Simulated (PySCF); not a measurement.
Gas-phase reaction: 2 CCl3 + 2 CH3C(CH3)2CH3 → 3 t-C2H2Cl2 + 3 C2H6

Computed with PySCF (xtb for GFN2) and rigid-rotor harmonic-oscillator thermochemistry at 1 bar. † marks an energy on the PBE0/def2-TZVP geometry and frequencies; other levels use their own. Open shells (unrestricted): CCl3 (multiplicity 2); the rest are closed-shell singlets. GFN2 has no spin-polarisation term. The harmonic model lacks anharmonicity and excited electronic states, which grow with temperature; levels with a mode under 35 cm⁻¹ are left out. Internal rotation in CH3C(CH3)2CH3, C2H6 is treated as a harmonic vibration of one conformer, which makes the entropy rough.

ΔH° and ΔS° at 298 K: BLYP/def2-TZVP† -155 kJ, 339 J/K; GFN2-xTB -19 kJ, 334 J/K; HF/def2-TZVP† -58 kJ, 339 J/K.

**Question.** With the heat capacities included, give log10 K (1 bar) at 500, 600, 800, 1400, 1800 K from BLYP/def2-TZVP†, GFN2-xTB, HF/def2-TZVP†.

**Answer.** 
```csv
T (K),BLYP/def2-TZVP†,GFN2-xTB,HF/def2-TZVP†
500,33.7,19.3,23.6
600,30.9,18.9,22.5
800,27.4,18.3,21.0
1400,22.5,17.3,18.9
1800,20.9,16.8,18.1
```
